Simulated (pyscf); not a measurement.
`[OH][Si]([OH])([OH])[O][CH]([F])[F]` + `[H]` [doublet] → `[OH][Si]([OH])([OH])[OH]` + `[F][CH][F]` [doublet] (substitution at O; doublet surface; C–O broken, H–O formed). Optimised with ωB97X-D3(BJ)/def2-SVP in PySCF. Energies in kcal/mol from the separated reactants.

| level | barrier | reaction energy |
|---|---|---|
| ωB97X-D3(BJ)/def2-TZVP | … | … |
| PBE/def2-TZVP | 28.2 | -12.0 |
| r²SCAN/def2-TZVP | 31.0 | -12.3 |
| B3LYP-D3(BJ)/def2-TZVP | 33.3 | -13.6 |
| PBE0-D3(BJ)/def2-TZVP | … | -10.0 |
| M06-2X/def2-TZVP | 41.4 | -8.3 |

Problem. Fill in the missing entries.

Solution. 
- ωB97X-D3(BJ)/def2-TZVP, barrier: 42.8
- ωB97X-D3(BJ)/def2-TZVP, reaction energy: -9.5
- PBE0-D3(BJ)/def2-TZVP, barrier: 36.8

The functionals in the table span 14.5 kcal/mol in this barrier, from PBE to ωB97X-D3(BJ)/def2-TZVP. Abstraction by the radical was not located in this set and often lies lower. This is the saddle that the search found; another between the same sides may lie lower. The angle at the attacked O is 151°.
